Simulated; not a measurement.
Input file:

```yaml
crystal:
  periodic: [false, false, false]
  atoms:
    - {symbol: B, position_ang: [0.000000, 0.000000, 2.637000]}
    - {symbol: Al, position_ang: [0.000000, 0.000000, -0.530000]}
    - {symbol: H, position_ang: [0.000000, 0.000000, -2.107000]}
basis:
  gaussian: {orbitals: def2-SVP, point_charges: [{charge: 0.50, position_ang: [3.145, -0.391, -0.492]}]}
magnetization: {spin_polarized: false, initial_magnetization: 3}
correlation: {method: bccd_t, electrons: valence}
scf: {lower_state_search: light}
```

```sh
$ dft run in.yaml --threads 1 --pin off --events-out ev --progress --plain --max-ram 2393MiB
```

Roughly how long does this take on 1 thread of Arm Neoverse N1, shared host, and how much host memory?

10 s wall and 0.15 GiB.

```
355 factors; integrals over basis functions are off by at most 1.1e-3 eV
mean field evaluation 1: about -7258.5858 eV, gradient 7.8e0 eV
mean field evaluation 2: about -7258.5879 eV, gradient 7.8e0 eV
mean field evaluation 4: about -7259.9239 eV, gradient 2.3e0 eV
mean field evaluation 8: about -7260.9672 eV, gradient 1.1e0 eV
mean field evaluation 16: about -7261.0452 eV, gradient 9.5e-7 eV
mean field evaluation 32: about -7261.0452 eV, gradient 7.4e-5 eV
mean field evaluation 64: about -7260.9071 eV, gradient 2.7e-2 eV
mean field evaluation 96: about -7260.7864 eV, gradient 4.9e-1 eV
mean field evaluation 128: about -7260.9020 eV, gradient 1.9e-1 eV
mean field evaluation 160: about -7260.9072 eV, gradient 2.7e-3 eV
...
cycle   5  -3.06993942 eV  change   -1.2e-4 eV  update   6.1e-4
cycle   6  -3.06994661 eV  change   -7.2e-6 eV  update   3.7e-4
cycle   7  -3.06992073 eV  change    2.6e-5 eV  update   2.1e-4
cycle   8  -3.06992000 eV  change    7.3e-7 eV  update   1.2e-4
cycle   9  -3.06991303 eV  change    7.0e-6 eV  update   6.2e-5
cycle  10  -3.06990183 eV  change    1.1e-5 eV  update   3.3e-5
cycle  11  -3.06990124 eV  change    5.9e-7 eV  update   2.0e-5
cycle  12  -3.06990105 eV  change    2.0e-7 eV  update   1.3e-5
cycle  13  -3.06990515 eV  change   -4.1e-6 eV  update   8.5e-6
cycle  14  -3.06990623 eV  change   -1.1e-6 eV  update   4.8e-6
perturbative correction -0.08988115 eV, -0.0033030715 hartree
Total energy: -7264.20494374 eV, -266.9546078273 hartree
```
